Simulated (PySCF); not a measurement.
## How does the lowest triplet excitation energy (Tamm–Dancoff) change from PBE0/aug-cc-pVDZ to PBE0/def2-TZVPD?

Settings: PySCF, density fitting, no solvent, no relativity; the PBE0-D3(BJ)/def2-SVP geometry of a molecule is the same in every run. Basis functions per molecule: 168–201 in aug-cc-pVDZ, 270–288 in def2-TZVPD.

Lowest triplet excitation energy (Tamm–Dancoff) (eV):

| molecule | PBE0/aug-cc-pVDZ | PBE0/def2-TZVPD |
| --- | --- | --- |
| C1=CC2C3C1C23 | 3.55 | 3.54 |
| NC(=O)C1CC1 | 5.38 | 5.39 |
| C=CNC(C)=O | 3.79 | 3.80 |
| COCCC#N | 6.25 | 6.24 |
| CC#CC#CC | 3.73 | ? |
| FCC(Cl)(Cl)Cl | 5.76 | 5.63 |
| C=CC(=O)NC | 3.88 | 3.87 |

Question: Predict the missing value of `CC#CC#CC` from the other molecules.

Answer: The basis change moves the other 6 molecules by -0.02 eV on average (standard deviation 0.05), which puts `CC#CC#CC` at 3.73 − 0.02 = 3.71 eV. A straight line through the pairs, y = 0.981x + 0.07, gives 3.73 eV. The run gave 3.72 eV: the mean change misses by 0.01, the line by 0.01 eV.

Question: Which of the two rules would one have trusted beforehand?

Answer: Leaving out each listed molecule in turn and predicting it from the rest, the mean change misses by 0.043 eV on average and the line by 0.051; so the mean change, and for `CC#CC#CC` it wasn't the closer one.

Question: How even is the effect, and which conclusions about the order would change?

Answer: Among the 6 molecules with both values given it runs from -0.13 eV for `FCC(Cl)(Cl)Cl` to +0.01 eV for `NC(=O)C1CC1`; `CC#CC#CC` moves by -0.01 eV, inside this range. The change is not of one sign for all. No pair among the 6 changes order.

The figures describe these molecules alone; neither level is taken as the truth.

Wall-clock times with 8 to 13 atoms in the input: TDDFT PBE0/aug-cc-pVDZ (7 runs), 15 to 42 s each; TDDFT PBE0/def2-TZVPD (7 runs), 28 to 73 s each. They ran on one thread (processor not recorded). Each time covers all that its run computed.
